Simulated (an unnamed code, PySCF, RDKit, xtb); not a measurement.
# C2HF2N: which of the isomers drawn lies lowest?

Which of a sample of isomers of C2HF2N is the most stable in the gas at 298.15 K, and what are its properties? The sample is small against all isomers, and the most stable one of this formula need not be in it.

Plan: many cheap relaxations first (GFN2-xTB), then density-functional screening, relaxation at PBE0-D4/def2-SVP, vibrations and a final energy. The numbers are computed, not measured.

### 1 Possible bonding patterns

Isomers were drawn by moving bonds and hydrogen atoms under normal valences; this is a sample, not all of them. O–O, O–halogen and N–halogen bonds and N–N–N chains are not drawn. That gives 5 candidates.

```
label         SMILES     spin
 c251       N#CC(F)F  singlet
 c440     FC1(F)C=N1  singlet
 c657  FC1=N[C@@H]1F  singlet
 c824     FC1=C(F)N1  singlet
 c941      N=C=C(F)F  singlet
```

Candidates are built by distance geometry, with a force field where one applies, in up to four conformers (letters a to d).

**Question.** With final energies at CCSD(T)/def2-SVP + MP2/def2-TZVPP - MP2/def2-SVP, which structure will this search put lowest in free energy, and by what margin?

| quantity | value |
| --- | --- |
| lowest structure found | N#CC(F)F, singlet, Cs |
| next finalist | FC1(F)C=N1, singlet, 31.9 kcal/mol higher in G |
| share at equilibrium, among the finalists | 100.0 % |
| harmonic wavenumbers, lowest and highest (PBE0-D4/def2-SVP) | 194 and 3101 cm⁻¹ |
| rotational constants, same geometry | 0.3351, 0.1369, 0.1032 cm⁻¹ |
| dipole moment (PBE0/def2-TZVPD) | 2.50 D |
| HOMO energy (PBE0/def2-TZVPD) | -10.65 eV |
| LUMO energy (PBE0/def2-TZVPD) | -0.77 eV |
| HOMO–LUMO gap (PBE0/def2-TZVPD) | 9.88 eV |
| lowest excitation (TD-PBE0/def2-SVPD) | 7.47 eV (f = 0.000) |
| strongest of the states computed, same level | 9.60 eV (f = 0.062) |
| lowest triplet excitation, same level, Tamm-Dancoff | 6.01 eV |
| vertical ionisation energy | 13.27 eV |
| vertical electron affinity | -0.86 eV (unbound: the value depends on the basis) |
| vertical triplet less singlet | +6.20 eV |

`N#CC(F)F` comes out lowest. Among the finalists first place is clear (31.9 kcal/mol); structures outside the list aren't covered. GFN2-xTB, HF/STO-3G, r2SCAN-D4/def2-SVP, PBE0-D4/def2-SVP, HF/def2-SVP and MP2/def2-SVP already put its bonding pattern lowest among the structures in one piece. Lowest found is not proven lowest: the search is finite, and each finalist counts with one conformer. Only 5 drawn patterns were tried, so whole families of isomers are missing, and the result ranks this sample alone. The lowest isomer need not be the one that is made and kept in a bottle, which depends on barriers.

One program was a development build of the unnamed code.
